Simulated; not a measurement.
Rock-salt YN, treated with PBEsol (PAW).

Settings: plane-wave cutoff 520 eV, 24×24×24 k mesh, scalar-relativistic PAW data made under PBE.

Cell (measured lattice):

```xyz
2
Lattice="0.0000 2.4385 2.4385 2.4385 0.0000 2.4385 2.4385 2.4385 0.0000" Properties=species:S:1:pos:R:3 pbc="T T T"
Y      0.0000     0.0000     0.0000
N      2.4385     2.4385     2.4385
```

Task: What does this level give for the Young modulus, elastic constant C11, Poisson ratio, elastic constant C12 and elastic constant C44?

Result: 
- Young modulus = 298 GPa
- elastic constant C11 = 327 GPa
- Poisson ratio = 0.194
- elastic constant C12 = 79.6 GPa
- elastic constant C44 = 126 GPa

Note: the cell isn't this level's own, so it is under some stress, which shifts stiffness and frequencies.

Elastic constants are with the ions relaxed.

Computed values are for the static lattice.

Computing time: very roughly 5 core-minutes.

The program is an electronic-structure code.
